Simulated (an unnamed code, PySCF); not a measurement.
Species: NH₄, charge 0, multiplicity 2. 
Geometry from a B3LYP-D3(BJ)/def2-TZVP (unnamed code) optimisation:
SMILES: N.[H]
```xyz
5

N      0.1718     0.2172     0.1794
H     -0.2917    -0.4540     0.7796
H     -0.5334     0.6893    -0.3733
H      0.7830    -0.2884    -0.4502
H     -1.1605    -1.4673    -1.2118
```
Charge 0, spin multiplicity 2.


Property: enthalpy of formation at 298 K (from the atomisation energy, B3LYP-D3(BJ)/def2-TZVP harmonic zero-point and thermal terms from PySCF, and the atoms' enthalpies of formation in the G2/97 table; no spin-orbit terms, and no core term in the frozen-core levels), in kJ/mol. Valence correlation only, unless marked. UHF or UKS for open shells. No spin-orbit coupling. Non-relativistic unless marked X2C. The coupled-cluster limit lacks core correlation, which all-electron functionals hold. Basis-set limits of correlation are two-point, X^-3; Hartree-Fock from the larger set.

```json
[
 {"level": "HF-D4/def2-TZVPD", "program": "PySCF + dftd4", "enthalpy of formation at 298 K (kJ/mol)": "589.4"},
 {"level": "SVWN5/def2-TZVPD", "program": "unnamed code", "enthalpy of formation at 298 K (kJ/mol)": "0.9"},
 {"level": "PBE0-D4/def2-TZVP", "program": "unnamed code + dftd4", "enthalpy of formation at 298 K (kJ/mol)": "197.7"},
 {"level": "HSE06-D4/def2-TZVPD", "program": "unnamed code + dftd4", "enthalpy of formation at 298 K (kJ/mol)": "192.1"},
 {"level": "PBE-QIDH/def2-TZVPD", "program": "unnamed code", "enthalpy of formation at 298 K (kJ/mol)": "220.5"},
 {"level": "MP2/CBS(cc-pVTZ,cc-pVQZ)", "program": "unnamed code", "enthalpy of formation at 298 K (kJ/mol)": "183.2"},
 {"level": "SCS-MP2/def2-SVP", "program": "unnamed code", "enthalpy of formation at 298 K (kJ/mol)": "280.3"},
 {"level": "X2C-CCSD(T)/cc-pVTZ-DK", "program": "unnamed code", "enthalpy of formation at 298 K (kJ/mol)": "219.7"},
 {"level": "CCSDT(Q)/cc-pVDZ", "program": "unnamed code", "enthalpy of formation at 298 K (kJ/mol)": "305.7"},
 {"level": "CCSD(T)/CBS(def2-TZVPPD,def2-QZVPPD)", "program": "unnamed code", "enthalpy of formation at 298 K (kJ/mol)": "179.0"}
]
```
